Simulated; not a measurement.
The lattice constants in a series of structures.

Cell A: MnPt (P4/mmm), 4 atoms in the cell; spin state with PBE: moments up on 1 and down on 1 atoms, net moment 0.0 μB a cell, k-point mesh 14×12×12 on the run's own vectors.
```yaml
crystal:
  lattice:
    - [0.00000, 0.00000, 3.71813]
    - [3.96669, 0.00000, 0.00000]
    - [0.00000, 3.96669, 0.00000]
  atoms:
    - { symbol: Mn, position: [0.00000, 0.00000, 0.00000] }
    - { symbol: Pt, position: [0.50000, 0.00000, 0.50000] }
    - { symbol: Pt, position: [0.50000, 0.50000, 0.00000] }
    - { symbol: Mn, position: [0.00000, 0.50000, 0.50000] }
```
Directions of the spins with PBE, in the order of the atoms (0 for none): + 0 0 -.

Cell B: MnPt (P1), 32 atoms in the cell; this is a structure built by hand that this text hasn't matched to a measured one; spin state with PBE: moments up on 8 and down on 8 atoms, net moment 0.1 μB a cell, k-point mesh 6×6×6 on the run's own vectors.
```yaml
crystal:
  lattice:
    - [7.82959, 0.04951, 0.00118]
    - [0.04954, 7.84170, 0.01120]
    - [0.00129, 0.01151, 7.65439]
  atoms:
    - { symbol: Pt, position: [0.98364, 0.99574, 0.00258] }
    - { symbol: Pt, position: [0.99488, 0.24308, 0.25521] }
    - { symbol: Pt, position: [0.25388, 0.99205, 0.24356] }
    - { symbol: Pt, position: [0.25845, 0.25067, 0.99874] }
    - { symbol: Mn, position: [0.99581, 0.99321, 0.49975] }
    - { symbol: Mn, position: [0.00886, 0.25622, 0.75259] }
    - { symbol: Pt, position: [0.24837, 0.00412, 0.74978] }
    - { symbol: Mn, position: [0.25403, 0.25039, 0.49401] }
    - { symbol: Pt, position: [0.99184, 0.50673, 0.00773] }
    - { symbol: Mn, position: [0.01142, 0.74955, 0.25272] }
    - { symbol: Pt, position: [0.25893, 0.50825, 0.24665] }
    - { symbol: Mn, position: [0.23698, 0.75151, 0.99214] }
    - { symbol: Pt, position: [0.00022, 0.49702, 0.50026] }
    - { symbol: Pt, position: [0.98645, 0.75282, 0.74761] }
    - { symbol: Pt, position: [0.26392, 0.49893, 0.74769] }
    - { symbol: Pt, position: [0.25846, 0.75073, 0.50058] }
    - { symbol: Mn, position: [0.49711, 0.00403, 0.99727] }
    - { symbol: Pt, position: [0.51696, 0.25429, 0.24378] }
    - { symbol: Mn, position: [0.74439, 0.01004, 0.24828] }
    - { symbol: Mn, position: [0.75919, 0.24823, 0.99118] }
    - { symbol: Pt, position: [0.50334, 0.00137, 0.50728] }
    - { symbol: Mn, position: [0.49762, 0.25385, 0.75197] }
    - { symbol: Mn, position: [0.74743, 0.99139, 0.75563] }
    - { symbol: Pt, position: [0.75406, 0.24102, 0.51891] }
    - { symbol: Mn, position: [0.49459, 0.49868, 0.00488] }
    - { symbol: Mn, position: [0.49242, 0.75195, 0.23821] }
    - { symbol: Mn, position: [0.75229, 0.48649, 0.24846] }
    - { symbol: Mn, position: [0.75292, 0.74934, 0.00970] }
    - { symbol: Mn, position: [0.50793, 0.50704, 0.49746] }
    - { symbol: Mn, position: [0.49509, 0.75024, 0.75979] }
    - { symbol: Pt, position: [0.73148, 0.50277, 0.76297] }
    - { symbol: Pt, position: [0.74704, 0.74824, 0.47261] }
```
Directions of the spins with PBE, in the order of the atoms (0 for none): 0 0 0 0 + - 0 + 0 - 0 + 0 0 0 0 + 0 - + 0 - - 0 + - - + + - 0 0.

Computed with an electronic-structure code (plane waves, PAW), the program's default PAW set. Each column's cells are at rest at that level. Cells are local rest points, mostly with their start's symmetry. Larger cells are relaxed from a start prepared with the learned potential CHGNet, on a coarser mesh till forces fall under 0.03 eV/Å, which some starts already meet. The meshes named are those of the closing points. Distinct lengths of the conventional cell; for sheets those of the run's cell.

Values (Å):

| cell | PBE |
|---|---|
| A | 2.805, 3.718 |
| B | 7.654, 7.830, 7.842 |

The lengths of A and B can't be compared directly: A's are those of its two-atom tetragonal cell, B's those of a 32-atom supercell with Mn and Pt mixed over the sites.

The program is a code for electronic structure.
